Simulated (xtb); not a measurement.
xtb input:

```bash
xtb mol.xyz --gfn 1 --sp --chrg 1 --uhf 2
```
mol.xyz:
```
2

O     -0.00000000    -0.00000000    -0.11563587
H      0.00000000     0.00000000     0.92508692
```

What final total energy does it print?

-4.22462 Eh (GFN1-xTB).
